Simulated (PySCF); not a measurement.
lithium fluoride (FLi), singlet, at a GFN2-xTB geometry (such geometries of metal compounds can be far from the true shape).

Input for PySCF:
```python
from pyscf import gto, scf, dft

mol = gto.M(
    atom='''
Li   -0.00000000   -0.00000000   -1.14043347
F     0.00000000    0.00000000    0.38014449
''',
    basis='6-31g',
    verbose=4,
)

mf = dft.UKS(mol)
mf.xc = 'm062x'
mf.kernel()
mf.analyze()
```

Task: What does this run give for the dipole moment, HOMO energy, total energy, HOMO-LUMO gap, nuclear repulsion energy?

Result: 
```
Quantity                           Value
------------------------  --------------
dipole moment                     5.97 D
HOMO energy                     -9.33 eV
total energy              -107.356648 Ha
HOMO-LUMO gap                    8.08 eV
nuclear repulsion energy       9.3963 Eh
```
